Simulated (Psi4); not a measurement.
# HNC (SMILES [C-]#[NH+]): B2PLYP/aug-cc-pVTZ (density fitting for correlation), part 2 of 2

Psi4 1.11. The steps go on from the part before.

## (3) The doublet cation

job.json

```json
{
  "schema_name": "qcschema_input",
  "schema_version": 1,
  "molecule": {
    "schema_name": "qcschema_molecule",
    "schema_version": 2,
    "symbols": ["C", "N", "H"],
    "geometry": [-1.17818755, 1.66961083, -0.45644445, 0.0593563, -0.08328023, 0.02305466, 1.11883125, -1.5863306, 0.43338979],
    "molecular_charge": 1,
    "molecular_multiplicity": 2,
    "fix_symmetry": "c1"
  },
  "driver": "energy",
  "model": {
    "method": "b2plyp",
    "basis": "aug-cc-pVTZ"
  },
  "keywords": {
    "reference": "uks",
    "puream": true,
    "e_convergence": 1e-09,
    "d_convergence": 1e-08,
    "scf_type": "pk",
    "dft_radial_points": 99,
    "dft_spherical_points": 590,
    "num_frozen_docc": 2,
    "maxiter": 100
  }
}
```

The run is started by

```console
$ psi4 --qcschema job.json -n 1 --memory 2200MB
```

stdout:

```text
Psi4 1.11 release

   => Loading Basis Set <=

    Name: AUG-CC-PVTZ
    Role: ORBITAL
    Keyword: BASIS

         ---------------------------------------------------------
                                   SCF
                              UKS Reference
                        1 Threads,   2098 MiB Core
         ---------------------------------------------------------

  ==> Geometry <==

    Molecular point group: c1
    Full point group: Cs

    Geometry (in Bohr), charge = 1, multiplicity = 2:

       Center              X                  Y                   Z               Mass
    ------------   -----------------  -----------------  -----------------  -----------------
         C           -0.777173614186     1.032326445568     0.000000000000    12.000000000000
         N            0.545279297004    -0.724141471325    -0.000000000000    14.003074004430
         H            1.677371534871    -2.230258886505    -0.000000000000     1.007825032230

  Running in c1 symmetry.

  Rotational constants: A = 35034683.52045  B =      1.52824  C =      1.52824 [cm^-1]
  Rotational constants: A = 1050313388784.83606  B =  45815.61631  C =  45815.61431 [MHz]
  Nuclear repulsion =   24.287414512054756

  Charge       = 1
  Multiplicity = 2
  Electrons    = 13
  Nalpha       = 7
  Nbeta        = 6

  ==> Algorithm <==

  SCF Algorithm Type is PK.
  DIIS enabled.
  MOM disabled.
  Fractional occupation disabled.
  Guess Type is SAD.
  Energy threshold   = 1.00e-09
  Density threshold  = 1.00e-08
  Integral threshold = 1.00e-12

  ==> Primary Basis <==

  Basis Set: AUG-CC-PVTZ
    Blend: AUG-CC-PVTZ
    Number of shells: 37
    Number of basis functions: 115
    Number of Cartesian functions: 135
    Spherical Harmonics?: true
    Max angular momentum: 3

  ==> DFT Potential <==

   => LibXC <=

    Version 7.1.2

   => Composite Functional: B2PLYP <=

    B2PLYP Double Hybrid Exchange-Correlation Functional

    Deriv               =              1
    GGA                 =           TRUE
    Meta                =          FALSE

    Exchange Hybrid     =           TRUE
    MP2 Hybrid          =           TRUE

   => Exchange Functionals <=

    0.4700     XC_GGA_X_B88

   => Exact (HF) Exchange <=

    0.5300               HF

   => Correlation Functionals <=

    0.7300     XC_GGA_C_LYP

   => MP2 Correlation <=

    0.2700       MP2

   => LibXC Density Thresholds  <==

    XC_GGA_C_LYP:  1.00E-14
    XC_GGA_X_B88:  1.00E-15

   => Molecular Quadrature <=

    Radial Scheme          =       TREUTLER
    Pruning Scheme         =           NONE
    Nuclear Scheme         =       TREUTLER

    Blocking Scheme        =         OCTREE
    BS radius alpha        =              1
    Pruning alpha          =              1
    Radial Points          =             99
    Spherical Points       =            590
    Total Points           =         171403
    Total Blocks           =           1329
    Max Points             =            256
    Max Functions          =            115
    Weights Tolerance      =       1.00E-15

  ==> Integral Setup <==

  Using in-core PK algorithm.
   Calculation information:
      Number of atoms:                   3
      Number of AO shells:              37
      Number of primitives:             71
      Number of atomic orbitals:       135
      Number of basis functions:       115

      Integral cutoff                 1.00e-12
      Number of threads:                 1

  Performing in-core PK
  Using 44495570 doubles for integral storage.
  We computed 247456 shell quartets total.
  Whereas there are 247456 unique shell quartets.

  ==> DiskJK: Disk-Based J/K Matrices <==

    J tasked:                  Yes
    K tasked:                  Yes
    wK tasked:                  No
    Memory [MiB]:             1334
    Schwarz Cutoff:          1E-12

  Cached 33.3% of DFT collocation blocks in 0.185 [GiB].

  Minimum eigenvalue in the overlap matrix is 1.0599188878E-04.
  Reciprocal condition number of the overlap matrix is 1.5495264542E-05.
    Using symmetric orthogonalization.

  ==> Pre-Iterations <==

  SCF Guess: Superposition of Atomic Densities via on-the-fly atomic UHF (no occupation information).

   -------------------------
    Irrep   Nso     Nmo
   -------------------------
     A        115     115
   -------------------------
    Total     115     115
   -------------------------

  ==> Iterations <==

                        Total Energy        Delta E     RMS |[F,P]|

   @UKS iter SAD:   -92.54742304953464   -9.25474e+01   0.00000e+00
   @UKS iter   1:   -92.71815788535922   -1.70735e-01   4.31161e-03 ADIIS/DIIS
   @UKS iter   2:   -92.57438143248655    1.43776e-01   6.60813e-03 ADIIS/DIIS
   @UKS iter   3:   -92.81849416669039   -2.44113e-01   4.70427e-04 ADIIS/DIIS
   @UKS iter   4:   -92.82048610697098   -1.99194e-03   1.59592e-04 ADIIS/DIIS
   @UKS iter   5:   -92.82106996962752   -5.83863e-04   9.89208e-05 DIIS
   @UKS iter   6:   -92.82169231174937   -6.22342e-04   5.94330e-05 DIIS
   @UKS iter   7:   -92.82201667519881   -3.24363e-04   1.29449e-05 DIIS
   @UKS iter   8:   -92.82201880444585   -2.12925e-06   1.57312e-06 DIIS
   @UKS iter   9:   -92.82201886429333   -5.98475e-08   3.77684e-07 DIIS
   @UKS iter  10:   -92.82201886692972   -2.63640e-09   8.15877e-08 DIIS
   @UKS iter  11:   -92.82201886699617   -6.64500e-11   1.29319e-08 DIIS
   @UKS iter  12:   -92.82201886699930   -3.12639e-12   2.66780e-09 DIIS
  Energy and wave function converged.

  ==> Post-Iterations <==

   Electrons on quadrature grid:
      Nalpha   =    7.0000000361 ; deviation = 3.609e-08
      Nbeta    =    6.0000000235 ; deviation = 2.346e-08
      Ntotal   =   13.0000000596 ; deviation = 5.955e-08

   @Spin Contamination Metric:   7.413065431E-02
   @S^2 Expected:                7.500000000E-01
   @S^2 Observed:                8.241306543E-01
   @S   Expected:                5.000000000E-01
   @S   Observed:                5.000000000E-01

    Orbital Energies [Eh]
    ---------------------

    Alpha Occupied:

       1A    -15.252886     2A    -11.133940     3A     -1.435996
       4A     -1.088110     5A     -0.886066     6A     -0.787874
       7A     -0.787874

    Alpha Virtual:

       8A     -0.282225     9A     -0.282225    10A     -0.158875
      11A     -0.124920    12A     -0.098048    13A     -0.098048
      14A     -0.079756    15A     -0.043200    16A     -0.028364
      17A     -0.028364    18A      0.026542    19A      0.028351
      20A      0.028351    21A      0.056876    22A      0.088847
      23A      0.088847    24A      0.135061    25A      0.156958
      26A      0.157022    27A      0.157065    28A      0.189158
      29A      0.189158    30A      0.241565    31A      0.241565
      32A      0.255734    33A      0.280104    34A      0.349015
      35A      0.420942    36A      0.420943    37A      0.570213
      38A      0.585028    39A      0.585028    40A      0.606938
      41A      0.606938    42A      0.671399    43A      0.690338
      44A      0.690338    45A      0.699526    46A      0.699526
      47A      0.719565    48A      0.719565    49A      0.797490
      50A      0.856537    51A      0.856537    52A      0.894241
      53A      0.924050    54A      0.924050    55A      0.955625
      56A      0.955626    57A      0.966878    58A      1.067036
      59A      1.224903    60A      1.224903    61A      1.334808
      62A      1.334808    63A      1.338798    64A      1.338798
      65A      1.618907    66A      1.684601    67A      1.684601
      68A      1.740286    69A      1.752164    70A      1.752164
      71A      1.891824    72A      1.891824    73A      1.992513
      74A      2.322052    75A      2.322053    76A      2.343713
      77A      2.792895    78A      2.833744    79A      2.833744
      80A      2.915517    81A      2.915517    82A      3.022912
      83A      3.022912    84A      3.176969    85A      3.176969
      86A      3.212972    87A      3.253704    88A      3.253704
      89A      3.339079    90A      3.609822    91A      3.679473
      92A      3.679473    93A      3.785070    94A      3.785070
      95A      4.164817    96A      4.164817    97A      4.347697
      98A      4.386638    99A      4.386638   100A      4.525358
     101A      4.525358   102A      4.609300   103A      4.609300
     104A      4.692829   105A      4.854913   106A      4.854913
     107A      5.206011   108A      5.206039   109A      5.238588
     110A      6.166916   111A      6.245689   112A      6.245690
     113A      7.680042   114A     12.261359   115A     16.545050

    Beta Occupied:

       1A    -15.259999     2A    -11.095933     3A     -1.431266
       4A     -1.076725     5A     -0.788724     6A     -0.788724

    Beta Virtual:

       7A     -0.468272     8A     -0.236117     9A     -0.236117
      10A     -0.157341    11A     -0.116946    12A     -0.096816
      13A     -0.096816    14A     -0.075273    15A     -0.039692
      16A     -0.027943    17A     -0.027943    18A      0.029444
      19A      0.030573    20A      0.030573    21A      0.067010
      22A      0.091322    23A      0.091322    24A      0.135593
      25A      0.167329    26A      0.167330    27A      0.171573
      28A      0.186174    29A      0.186174    30A      0.238014
      31A      0.238014    32A      0.257285    33A      0.300666
      34A      0.388624    35A      0.433993    36A      0.433993
      37A      0.591419    38A      0.599799    39A      0.599799
      40A      0.601136    41A      0.601136    42A      0.674756
      43A      0.707931    44A      0.707931    45A      0.712757
      46A      0.712757    47A      0.725111    48A      0.725111
      49A      0.805393    50A      0.878222    51A      0.878222
      52A      0.905221    53A      0.923731    54A      0.923731
      55A      0.960111    56A      0.960111    57A      0.980300
      58A      1.085227    59A      1.220267    60A      1.220267
      61A      1.325356    62A      1.325356    63A      1.342143
      64A      1.342143    65A      1.631002    66A      1.703521
      67A      1.703521    68A      1.750075    69A      1.750075
      70A      1.764026    71A      1.893455    72A      1.893456
      73A      2.014236    74A      2.338405    75A      2.338405
      76A      2.378236    77A      2.868898    78A      2.892774
      79A      2.892774    80A      2.952888    81A      2.952888
      82A      3.099247    83A      3.099247    84A      3.217675
      85A      3.217675    86A      3.239618    87A      3.273903
      88A      3.273903    89A      3.364104    90A      3.613664
      91A      3.681214    92A      3.681214    93A      3.789045
      94A      3.789045    95A      4.168148    96A      4.168149
      97A      4.358468    98A      4.366392    99A      4.366392
     100A      4.521832   101A      4.521832   102A      4.580798
     103A      4.580798   104A      4.705110   105A      4.847010
     106A      4.847010   107A      5.204518   108A      5.204538
     109A      5.250126   110A      6.174445   111A      6.251725
     112A      6.251726   113A      7.687627   114A     12.284975
     115A     16.554446

    Final Occupation by Irrep:
              A
    DOCC [     6 ]
    SOCC [     1 ]
    NA   [     7 ]
    NB   [     6 ]

  @UKS Final Energy:   -92.82201886699930

   => Energetics <=

    Nuclear Repulsion Energy =             24.2874145120547560
    One-Electron Energy =                -168.1730986720946248
    Two-Electron Energy =                  56.9359399068336032
    DFT Exchange-Correlation Energy =      -5.8722746137930368
    Empirical Dispersion Energy =           0.0000000000000000
    VV10 Nonlocal Energy =                  0.0000000000000000
    Total Energy =                        -92.8220188669993007

  UHF NO Occupations:
  HONO-2 :    5  A 1.9814799
  HONO-1 :    6  A 1.9814799
  HONO-0 :    7  A 1.0000000
  LUNO+0 :    8  A 0.0185201
  LUNO+1 :    9  A 0.0185201
  LUNO+2 :   10  A 0.0002816
  LUNO+3 :   11  A 0.0000862

Computation Completed

Properties will be evaluated at   0.000000,   0.000000,   0.000000 [a0]

Properties computed using the SCF density matrix

 Multipole Moments:

 ------------------------------------------------------------------------------------
     Multipole            Electronic (a.u.)      Nuclear  (a.u.)        Total (a.u.)
 ------------------------------------------------------------------------------------

 L = 1.  Multiply by 2.5417464519 to convert [e a0] to [Debye]
 Dipole X            :         -0.7297130            0.8312849            0.1015720
 Dipole Y            :          0.9695794           -1.1052905           -0.1357111
 Dipole Z            :         -0.0000000           -0.0000000           -0.0000000
 Magnitude           :                                                    0.1695122

 ------------------------------------------------------------------------------------

	total time  =         12 seconds =       0.20 minutes

   => Loading Basis Set <=

    Name: (AUG-CC-PVTZ AUX)
    Role: RIFIT
    Keyword: DF_BASIS_MP2

	 --------------------------------------------------------
	                          DF-MP2
	      2nd-Order Density-Fitted Moller-Plesset Theory
	              UMP2 Wavefunction,   1 Threads

	 --------------------------------------------------------

	 --------------------------------------------------------
	                 NBF =   115, NAUX =   258
	 --------------------------------------------------------
	   CLASS    FOCC     OCC    AOCC    AVIR     VIR    FVIR
	   ALPHA       2       7       5     108     108       0
	    BETA       2       6       4     109     109       0
	 --------------------------------------------------------

	-----------------------------------------------------------
	 ==================> DF-MP2 Energies <====================
	-----------------------------------------------------------
	 Reference Energy          =     -92.8220188669993007 [Eh]
	 Singles Energy            =      -0.0000000000000000 [Eh]
	 Same-Spin Energy          =      -0.0976365329112453 [Eh]
	 Opposite-Spin Energy      =      -0.2792975696712968 [Eh]
	 Correlation Energy        =      -0.3769341025825421 [Eh]
	 Total Energy              =     -93.1989529695818391 [Eh]
	-----------------------------------------------------------
	 ================> DF-SCS-MP2 Energies <==================
	-----------------------------------------------------------
	 SCS Same-Spin Scale       =       0.3333333333333333 [-]
	 SCS Opposite-Spin Scale   =       1.2000000000000000 [-]
	 SCS Same-Spin Energy      =      -0.0325455109704151 [Eh]
	 SCS Opposite-Spin Energy  =      -0.3351570836055561 [Eh]
	 SCS Correlation Energy    =      -0.3677025945759712 [Eh]
	 SCS Total Energy          =     -93.1897214615752745 [Eh]
	-----------------------------------------------------------

    B2PLYP Energy Summary
    ---------------------
    DFT Reference Energy                  =   -92.8220188669993007
    Scaled MP2 Correlation                =    -0.1017722076972864
    @Final double-hybrid DFT total energy =   -92.9237910746965809

	total time  =          0 seconds =       0.00 minutes

    Psi4 run time: 0:00:12.52
```

The result, in JSON:

```text
{
 "driver": "energy",
 "model": {
  "method": "b2plyp",
  "basis": "aug-cc-pVTZ"
 },
 "success": true,
 "return_result": -92.92379107469658,
 "properties": {
  "calcinfo_nbasis": 115,
  "calcinfo_nmo": 115,
  "calcinfo_nalpha": 7,
  "calcinfo_nbeta": 6,
  "calcinfo_natom": 3,
  "nuclear_repulsion_energy": 24.287414512054756,
  "return_energy": -92.92379107469658,
  "scf_one_electron_energy": -168.17309867209462,
  "scf_two_electron_energy": 56.9359399068336,
  "scf_xc_energy": -5.872274613793037,
  "scf_dipole_moment": [0.10157196362569065, -0.1357111373544686, -5.351001418032201e-13],
  "scf_total_energy": -92.8220188669993,
  "scf_iterations": 12
 }
}
```

It took 14 s on 1 thread of Intel Xeon 6975P-C (Granite Rapids), shared host; peak memory 0.76 GiB.

## (4) Summary of results

What follows sums up all 2 parts.

At B2PLYP/aug-cc-pVTZ (density fitting for correlation), 2 core orbitals frozen:

| quantity | value |
| --- | --- |
| singlet HNC: total energy | -93.36828 Eh |
| singlet HNC: HOMO energy (SCF part's orbitals) | -10.79 eV |
| singlet HNC: LUMO energy (SCF part's orbitals) | 0.09 eV |
| singlet HNC: HOMO–LUMO gap (SCF part's orbitals) | 10.88 eV |
| doublet cation: total energy | -92.92379 Eh |
| doublet cation: HOMO energy (SCF part's orbitals) (highest over α and β) | -21.44 eV |
| doublet cation: LUMO energy (SCF part's orbitals) (lowest over α and β) | -12.74 eV |
| doublet cation: ⟨S²⟩ | 0.824 |
| vertical ionisation energy (to the doublet cation) | 12.095 eV |

What this shows: The vertical ionisation energy comes to 12.10 eV (1167 kJ/mol). The negative HOMO energy of the first species, 10.79 eV, lies 1.31 eV below that difference. With no_com the log's rotational constants are taken about the origin, not the centre of mass, so they aren't the molecule's.
